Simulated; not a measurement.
in.yaml

```yaml
crystal:
  periodic: [false, false, false]
  atoms:
    - {symbol: Cl, position_ang: [0.000000, 0.000000, 0.000000]}
    - {symbol: H, position_ang: [0.000000, 0.000000, 1.278800]}
basis:
  gaussian: {orbitals: cc-pVDZ}
magnetization: {spin_polarized: true, initial_magnetization: 2}
hamiltonian: {xc: hf, pseudopotentials: {relativity: none}}
output: {forces: true, orbitals: {seedname: orbitals}}
```

```sh
$ dft run in.yaml --threads 1 --pin off --events-out ev --progress --plain --max-ram 2393MiB
```

Question: Roughly how long does this take on 1 thread of Arm Neoverse V1, shared host, and how much host memory?

Answer: 0.18 s wall and 0.05 GiB.

```
240 factors; integrals over basis functions are off by at most 6.3e-4 eV
mean field evaluation 1: about -12511.9442 eV, gradient 8.5e0 eV
mean field evaluation 2: about -12512.0508 eV, gradient 8.5e0 eV
mean field evaluation 4: about -12512.5882 eV, gradient 9.6e-1 eV
mean field evaluation 8: about -12512.6012 eV, gradient 4.2e-3 eV
mean field evaluation 16: about -12512.5384 eV, gradient 2.7e0 eV
a density is far from that of the atoms, so the factors are made again for it
247 factors; integrals over basis functions are off by at most 6.2e-4 eV
mean field -12512.60127331 eV, -459.8296154482 hartree, gradient 9.3e-6 eV, S^2 2.007761; 0 other end points of the search recorded, 0 dependent functions left out
the calculation of the forces begins
reference -12512.60127331 eV, -459.8296154482 hartree; 10, 8 occupied and 13, 15 virtual orbitals, 247 factors
Total energy: -12512.60127331 eV, -459.8296154482 hartree
Atom 0 at     0.000000     0.000000     0.000000 Å, force    -0.000000    -0.000000   -10.442306 eV/Å
Atom 1 at     0.000000     0.000000     1.278800 Å, force    -0.000000    -0.000000    10.442306 eV/Å
Dipole moment:     0.000000     0.000000    -0.457091 e Å
```

Forces (eV/Å):
```
Cl    0.000   0.000 -10.442
H     0.000   0.000  10.442
```
